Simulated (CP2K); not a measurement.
**CH2BF (SMILES B[C]F) at PM6**

Aim: the energy change on altering one bond length of CH2BF at PM6, from 2 runs. 

The results are computed with CP2K 2026.2.

2 further runs of the same task are left out: 1 that didn't finish, 1 set aside as unsound or not needed.

### Step 1. Starting point

The species is CH2BF (5 atoms), meant as a triplet with charge 0. SMILES: `B[C]F`. Geometry: relaxed at GFN2-xTB.

Bond lengths: B1–C2 1.475 Å, C2–F3 1.312 Å, B1–H4 1.167 Å, B1–H5 1.176 Å. Angles: B1–C2–F3 134.8°, C2–B1–H4 120.2°, C2–B1–H5 118.7°, H4–B1–H5 121.1°.

### Step 2. Energy and gradient at PM6

Contents of calc.inp:

```
&GLOBAL
    PROJECT calc
    RUN_TYPE ENERGY_FORCE
    PRINT_LEVEL MEDIUM
&END GLOBAL

&FORCE_EVAL
    METHOD Quickstep
    &DFT
        CHARGE 0
        MULTIPLICITY 3
        UKS T
        &QS
            METHOD PM6
            EPS_DEFAULT 1.0E-10
            &SE
                &COULOMB
                    CUTOFF [angstrom] 50
                    RC_RANGE [angstrom] 0
                &END COULOMB
                &EXCHANGE
                    CUTOFF [angstrom] 50
                    RC_RANGE [angstrom] 0
                &END EXCHANGE
            &END SE
        &END QS
        &POISSON
            PERIODIC NONE
            POISSON_SOLVER ANALYTIC
        &END POISSON
        &SCF
            SCF_GUESS ATOMIC
            EPS_SCF 1.0E-06
            MAX_SCF 40
            &OT ON
                MINIMIZER CG
                PRECONDITIONER FULL_ALL
            &END OT
            &OUTER_SCF
                EPS_SCF 1.0E-06
                MAX_SCF 5
            &END OUTER_SCF
        &END SCF
        &PRINT
            &MOMENTS
                PERIODIC F
                REFERENCE COM
                MAX_MOMENT 1
            &END MOMENTS
            &MO_CUBES
                NLUMO 1
                NHOMO -1
                WRITE_CUBE F
            &END MO_CUBES
            &HIRSHFELD OFF
            &END HIRSHFELD
        &END PRINT
    &END DFT
    &SUBSYS
        &CELL
            ABC [angstrom] 12.8 11.8 11.8
            PERIODIC NONE
        &END CELL
        &COORD
            B     -0.505570    -0.250120    -0.120900
            C      0.899880     0.179790    -0.245440
            F      1.716060     0.896670     0.490070
            H     -0.994750    -0.904870    -0.953460
            H     -1.115610     0.078530     0.829720
        &END COORD
        &TOPOLOGY
            &CENTER_COORDINATES
            &END CENTER_COORDINATES
        &END TOPOLOGY
    &END SUBSYS
    &PRINT
        &FORCES ON
        &END FORCES
    &END PRINT
&END FORCE_EVAL
```

On the command line:

```sh
$ OMP_NUM_THREADS=1 cp2k.psmp calc.inp > calc.out
```

Output:

```text
CP2K| version string:                                       CP2K version 2026.2
[...]
 GLOBAL| Method name                                                        CP2K
[...]
 GLOBAL| Run type                                                   ENERGY_FORCE
[...]
                             - Atoms:                                          5
[...]
                             - Spherical basis functions:                     14
[...]
 Number of electrons:                                                          9
[...]
     1 OT CG       0.15E+00    0.0     0.16862225       -21.9003883400 -2.19E+01
[...]
     9 OT CG       0.10E+01    0.0     0.00000041       -24.7127742145 -1.76E-10
  *** SCF run converged in     9 steps ***
  Core-core repulsion energy [eV]:                            597.61261954900431
  Core Hamiltonian energy [eV]:                             -1090.44315614234392
  Two-electron integral energy [eV]:                         -359.27649743399672
  Electronic energy [eV]:                                   -1270.08140485934223
  Total energy [eV]:                                         -672.46878531033815
  Atomic reference energy [eV]:                               674.02262428972153
  Heat of formation [kcal/mol]:                                35.83238094613424
[...]
 SE_DIPOLE| Moment [Debye]          0.82902526       0.26495599      -0.05368145
 SE_DIPOLE| Derivative [a.u.]       0.00000000       0.00000000       0.00000000
 *** WARNING in qs_scf_post_se.F:140 :: Printing of MO cube files not ***
 *** implemented for Semi-Empirical method.                           ***
 ENERGY| Total FORCE_EVAL ( QS ) energy [hartree]            -24.712774214489070
 FORCES| Atomic forces [hartree/bohr]
 FORCES|   Atom     x               y               z               |f|
 FORCES|      1 -1.13477496E-02 -3.96697372E-03  3.47087802E-04   1.20261702E-02
 FORCES|      2  3.38180838E-02  2.78446844E-02  2.71628480E-02   5.15442485E-02
 FORCES|      3 -2.04989393E-02 -2.15752880E-02 -2.46145079E-02   3.86208954E-02
 FORCES|      4 -1.61057999E-03 -5.29448077E-03 -8.24106682E-03   9.92676568E-03
 FORCES|      5 -3.60814957E-04  2.99205806E-03  5.34563892E-03   6.13664846E-03
 FORCES| Sum     1.11022302E-16 -2.56739074E-16  5.55111512E-16
 FORCES| Total atomic force                                       6.21602522E-16
[...]
```

It took 0.91 s on 1 thread of Arm Neoverse V2, shared host.

### Step 3. The distorted shape, same level

Contents of qs.inp:

```
&GLOBAL
  PROJECT qs
  RUN_TYPE ENERGY_FORCE
  PRINT_LEVEL MEDIUM
&END GLOBAL

&FORCE_EVAL
  METHOD Quickstep
  &DFT
    MULTIPLICITY 3
    SPIN_POLARIZED T
    # Quickstep
    &QS
      METHOD PM6
      EPS_DEFAULT 1.0E-10
      &SE
        &COULOMB
          CUTOFF [angstrom] 50
          RC_RANGE [angstrom] 0
        &END COULOMB
        &EXCHANGE
          CUTOFF [angstrom] 50
          RC_RANGE [angstrom] 0
        &END EXCHANGE
      &END SE
    &END QS
    # no periodic images
    &POISSON
      PERIODIC NONE
      POISSON_SOLVER ANALYTIC
    &END POISSON
    &SCF
      SCF_GUESS ATOMIC
      EPS_SCF 1.0E-06
      MAX_SCF 40
      &OT
        MINIMIZER CG
        PRECONDITIONER FULL_ALL
      &END OT
      &OUTER_SCF
        EPS_SCF 1.0E-06
        MAX_SCF 5
      &END OUTER_SCF
    &END SCF
    &PRINT
      &MOMENTS
        PERIODIC F
        REFERENCE COM
        MAX_MOMENT 1
      &END MOMENTS
      &MO_CUBES
        NLUMO 1
        NHOMO -1
        WRITE_CUBE F
      &END MO_CUBES
      &HIRSHFELD OFF
      &END HIRSHFELD
    &END PRINT
  &END DFT
  # atoms, cell and kinds
  &SUBSYS
    # box in angstrom
    &CELL
      ABC 13 11.8 11.8
      PERIODIC NONE
    &END CELL
    &COORD
      B     -0.646116    -0.293111    -0.108446
      C      0.899880     0.179790    -0.245440
      F      1.716060     0.896670     0.490070
      H     -1.135296    -0.947861    -0.941006
      H     -1.256156     0.035539     0.842174
    &END COORD
    &TOPOLOGY
      &CENTER_COORDINATES
      &END CENTER_COORDINATES
    &END TOPOLOGY
  &END SUBSYS
  &PRINT
    &FORCES ON
    &END FORCES
  &END PRINT
&END FORCE_EVAL
```

On the command line:

```sh
$ OMP_NUM_THREADS=1 cp2k.psmp qs.inp > qs.out
```

Output:

```text
CP2K| version string:                                       CP2K version 2026.2
[...]
 GLOBAL| Method name                                                        CP2K
[...]
 GLOBAL| Run type                                                   ENERGY_FORCE
[...]
                             - Atoms:                                          5
[...]
                             - Spherical basis functions:                     14
[...]
 Number of electrons:                                                          9
[...]
     1 OT CG       0.15E+00    0.0     0.16897882       -21.9868270911 -2.20E+01
[...]
     9 OT CG       0.95E+00    0.0     0.00000066       -24.7040530032 -3.48E-10
  *** SCF run converged in     9 steps ***
  Core-core repulsion energy [eV]:                            583.22297829331512
  Core Hamiltonian energy [eV]:                             -1090.52191094646037
  Two-electron integral energy [eV]:                         -329.86507286075226
  Electronic energy [eV]:                                   -1255.45444737683670
  Total energy [eV]:                                         -672.23146908352157
  Atomic reference energy [eV]:                               674.02262428972153
  Heat of formation [kcal/mol]:                                41.30502357951946
[...]
 SE_DIPOLE| Moment [Debye]          1.28305519       0.41711347      -0.07029491
 SE_DIPOLE| Derivative [a.u.]       0.00000000       0.00000000       0.00000000
 *** WARNING in qs_scf_post_se.F:140 :: Printing of MO cube files not ***
 *** implemented for Semi-Empirical method.                           ***
 ENERGY| Total FORCE_EVAL ( QS ) energy [hartree]            -24.704053003279469
 FORCES| Atomic forces [hartree/bohr]
 FORCES|   Atom     x               y               z               |f|
 FORCES|      1  5.67558626E-02  1.87204990E-02 -2.48266938E-03   5.98151207E-02
 FORCES|      2 -3.93780078E-02  4.02674433E-03  3.12002860E-02   5.04013891E-02
 FORCES|      3 -2.45022540E-02 -2.29296505E-02 -2.44907206E-02   4.15442501E-02
 FORCES|      4  3.11514896E-03 -3.69458122E-03 -8.39856431E-03   9.68968348E-03
 FORCES|      5  4.00925029E-03  3.87698837E-03  4.17166825E-03   6.96476437E-03
 FORCES| Sum    -3.88578059E-16 -7.97972799E-17 -8.60422844E-16
 FORCES| Total atomic force                                       9.47463975E-16
[...]
```

Wall time 0.93 s (1 thread of Arm Neoverse V2, shared host).

### Step 4. Results

Level: PM6.

| quantity | value |
| --- | --- |
| first shape: total energy | -24.71277 Eh |
| first shape: dipole moment | 0.87 D |
| first shape: heat of formation at this unrelaxed shape | 35.8 kcal/mol |
| first shape: largest force on an atom | 2.651 eV/Å |
| distorted shape: total energy | -24.70405 Eh |
| distorted shape: dipole moment | 1.35 D |
| distorted shape: heat of formation at this unrelaxed shape | 41.3 kcal/mol |
| distorted shape: largest force on an atom | 3.076 eV/Å |
| energy change with the B1–C2 bond stretched from 1.475 to 1.623 Å | 0.237 eV |

With the B1–C2 bond stretched from 1.475 to 1.623 Å the energy rises by 0.24 eV (22.9 kJ/mol). The first shape isn't relaxed at this level, so the change isn't measured from a minimum. The largest force (first shape) is 2.65 eV/Å: the shape isn't a stationary point for this species at this level.
